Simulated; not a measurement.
## One elementary step

Start structure (CH6FSi, doublet), relaxed at PBE0-D4/def2-TZVP:

H1  (-0.856, -0.730, 1.241)
C2  (-1.473, 0.166, 1.143)
F3  (-0.929, 0.977, 0.168)
Si4  (1.637, -0.434, -1.144)
H5  (-1.492, 0.713, 2.088)
H6  (-2.487, -0.109, 0.848)
H7  (2.780, -1.255, -1.627)
H8  (0.701, -0.123, -2.253)
H9  (2.118, 0.795, -0.464)
(Å)

The step: CH₃F ([CH3][F]) + SiH₃ → CH₂F ([CH2][F]) + SiH₄; bonds formed: H1–Si4; bonds broken: H1–C2. Basis: def2-TZVPP and def2-QZVPP; cores frozen in the correlated methods; orbitals are unrestricted. Extrapolation: Hartree–Fock as exp(−7.88 √X), correlation as X^−2.97. Energies below are by CCSD(T) at an estimated basis limit (MP2 extrapolated from triple and quadruple zeta, plus CCSD(T) − MP2 in triple zeta).

**Question.** What are the electronic barrier and the energy of the step, from the start structure to the end structure? (Judge from chemistry; the value comes from the calculation.)

**Answer.** The calculation gives: Barrier 23.58 kcal/mol; step energy 12.32 kcal/mol (uphill); reverse barrier, their difference, 11.25 kcal/mol. Barrier and step energy count from the start structure, the reverse barrier from the end structure.

The saddle point: One imaginary mode of 1061i cm⁻¹.
| pair | start (Å) | saddle (Å) | end (Å) |
| --- | --- | --- | --- |
| H1–Si4 | 3.46 | 1.63 | 1.48 |
| H1–C2 | 1.09 | 1.57 | 3.29 |

Zero-point energy (harmonic, PBE0-D4): ZPE is 38.56 kcal/mol at the start and 34.82 kcal/mol at the saddle, so the barrier goes from 23.58 to 19.84 kcal/mol.

The T1 diagnostic stays at or below 0.016. ⟨S²⟩ of the unrestricted Hartree–Fock references: 0.75 to 0.78 (a pure state has 0.75).

Radical steps of this kind take place in plasma deposition and etching.

Labels in which every atom is bracketed show which atoms are joined, not bond orders.

For scale, one of the runs: CCSD(T)/def2-TZVPP, 188 basis functions, launched by `dft run in.yaml --threads 4 --pin off --events-out ev --progress --plain --max-ram 9574MiB`. Time: 97 s of wall clock on 4 CPU threads of an Arm Neoverse V2; the host was shared. Peak host memory: 5 GiB.
